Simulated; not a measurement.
We consider 1T (CdI2-type) PdTe2, described by r²SCAN+rVV10 (PAW).

Run with plane-wave cutoff 560 eV, 18×18×12 k mesh (along the axes of the cell as run), Fermi–Dirac smearing 0.05 eV, scalar-relativistic PAW data made under PBE.

Results at a series of volumes:

```json
[
 {"V (Å³/atom)": "23.487", "E − E_lowest (meV/atom)": "8.31", "P (GPa)": "2.877"},
 {"V (Å³/atom)": "23.977", "E − E_lowest (meV/atom)": "1.97", "P (GPa)": "1.322"},
 {"V (Å³/atom)": "24.466", "E − E_lowest (meV/atom)": "0.00", "P (GPa)": "0.004"},
 {"V (Å³/atom)": "24.955", "E − E_lowest (meV/atom)": "1.72", "P (GPa)": "-1.087"},
 {"V (Å³/atom)": "25.445", "E − E_lowest (meV/atom)": "6.39", "P (GPa)": "-1.939"}
]
```

Question: Fit the third-order Birch–Murnaghan equation and give B0 and B′.

Answer: V0 = 24.468 Å³/atom, B0 = 59.5 GPa, B′ = 8.6 (fit to the energies at full precision).

Shape and atoms are relaxed at each volume.

Note: the bulk modulus comes from volumes at which shape and atoms were relaxed.

Spin–orbit coupling is not included; it can open a gap where bands touch, and shift volumes and moduli.

Computed values are for the static lattice.
